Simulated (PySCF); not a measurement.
Gas-phase reaction: CH3COOH + 2 C3H8 → 4 CH3 + 2 CH3CHO (ethanal)

Method: PySCF energies plus ideal-gas RRHO corrections (1 bar). Table values come from the NASA 1993 polynomials. † marks an energy on the PBE0/def2-TZVP geometry and frequencies; other levels use their own. Open shells (unrestricted): CH3 (multiplicity 2); the rest are closed-shell singlets.

r2SCAN/def2-TZVP† gives ΔH°(298 K) = 830.0 kJ.

Q: What does PBE0/def2-TZVP give, and where does the table lie?

A: PBE0/def2-TZVP: 884.3 kJ. Table: 896.8 kJ.
